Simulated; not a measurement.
Compare A (`C1=NCCO1`) with its isomer B (`CC(O)C#N`).

Gas-phase electronic energies from the program, PBE0-D4/def2-TZVP geometries. CCSD(T)/CBS adds triple-zeta CCSD(T) − MP2 to the extrapolated MP2 energy (def2 sets, frozen cores). Functionals use def2-TZVPP. B3LYP here is the variant with VWN-RPA as its local correlation; programs differ in this. Each species was taken in one conformer, which may not be the lowest.

(1) Which is lower in electronic energy at CCSD(T)/CBS, and by how much? (Estimate.)

(2) Give E(B) − E(A) in kJ/mol with ωB97M-V, CCSD/def2-TZVPP, B2PLYP, r2SCAN-D4, B3LYP-D4, CCSD(T)/def2-TZVPP, BLYP-D4. (Best estimate.)

(3) Does the order hold for the free energy at 298.15 K (harmonic terms from PBE0-D4)? (Best estimate.)

Largest T1 diagnostic: 0.014.

Answers

(1) Computed: B, by 13.4 kJ/mol.

(2) The calculation gave: ωB97M-V -6.1, CCSD/def2-TZVPP -18.6, B2PLYP -16.3, r2SCAN-D4 7.0, B3LYP-D4 -6.6, CCSD(T)/def2-TZVPP -15.6, BLYP-D4 -10.4. The order is the other way round with r2SCAN-D4.

(3) The calculation gave: Yes: G(B) − G(A) = -24.2 kJ/mol, for one conformer each.

Leaving LDA and LC-ωPBE aside and taking each functional with its dispersion term where it has one, the values, not all of them listed here, spread over 30.9 kJ/mol, from B2PLYP to HSE06-D4. LDA lies +33.3 kJ/mol from PBE without D4. From BLYP to BHLYP (50 % exact exchange), in def2-TZVPP and without D4, E(B) − E(A) moves by +7.9 kJ/mol.

Wall-clock times of runs on species here (10 atoms): BLYP-D4/def2-TZVPP single point (2 runs), 2.8 to 3.1 s each; B3LYP-D4/def2-TZVPP single point (2 runs), 5.5 to 6 s each; wB97M-V/def2-TZVPP single point (2 runs), 14 to 15 s each; PBE0-D4/def2-TZVP vibrational analysis (2 runs), 3 to 3.1 min each. They ran on 2 threads of Arm Neoverse V1. The hosts were shared, so the times are rough. The program was a development build.
